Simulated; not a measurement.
Gas-phase enthalpy of formation at 298 K, by the atomisation route, of C1CCCSCC1 (SMILES; C6H12S). Each molecule is optimised on its own at B3LYP-D3(BJ)/def2-TZVP, one conformer each, not searched for the lowest. Cores are frozen in the correlated levels unless marked. Open shells are spin-unrestricted. No spin-orbit coupling. Non-relativistic. CBS marks a two-point X^-3 extrapolation of the correlation energy; Hartree-Fock from the larger set. [CCSD(T)-MP2]/basis is that difference in the basis named. Thermal terms are rigid-rotor harmonic-oscillator values from B3LYP-D3(BJ) frequencies at 298.15 K and 1 atm. 1 Eh = 627.5095 kcal/mol.

```
species    count  E, RI-MP2/CBS(aug-cc-pV(T+d)Z,aug-cc-pV(Q+d)Z)+[CCSD(T)-MP2]/aug-cc-pV(T+d)Z (Eh)  E, PBE/def2-TZVPD (Eh)  measured ΔHf at 0 K (kcal/mol)  H(298) - H(0) of the element (kcal/mol)
---------  -----  ------------------------------------------------------------------------------------------  -------------------------------  ------------------------------  ---------------------------------------
C1CCCSCC1      1                                                                                  -633.32184                       -633.64819                               -                                        -
C atom         6                                                                                   -37.79159                        -37.79605                          169.98                                     0.25
H atom        12                                                                                    -0.49995                         -0.49962                           51.63                                     1.01
S atom         1                                                                                  -397.67698                       -397.93910                           65.66                                     1.05
```

Molecule: zero-point energy 107.50, H(298) - H(0) 5.14 kcal/mol. The route leaves out scalar relativity and anharmonic zero-point terms, the atoms' spin-orbit terms, and in the frozen-core level the core correlation. Atomic data: G2/97 table in ASE.

Measured: -15.7 kcal/mol (CRC Handbook, as tabulated in the package chemicals). This is an older compilation, not checked against later work.

Task: Work out De, D0 and ΔHf at 0 and 298 K at both levels, and their errors against the measured value.

Result: 
The atoms' values sum to 1705.10 (0 K) and 14.67 (thermal), in kcal/mol.
- RI-MP2/CBS(aug-cc-pV(T+d)Z,aug-cc-pV(Q+d)Z)+[CCSD(T)-MP2]/aug-cc-pV(T+d)Z: De = 1817.22; D0 = 1817.22 - 107.50 = 1709.72; ΔHf(0 K) = 1705.10 - 1709.72 = -4.62; ΔHf(298 K) = -4.62 + 5.14 - 14.67 = -14.15; error +1.5.
- PBE/def2-TZVPD: De = 1843.22; D0 = 1843.22 - 107.50 = 1735.72; ΔHf(0 K) = 1705.10 - 1735.72 = -30.62; ΔHf(298 K) = -30.62 + 5.14 - 14.67 = -40.15; error -24.4.
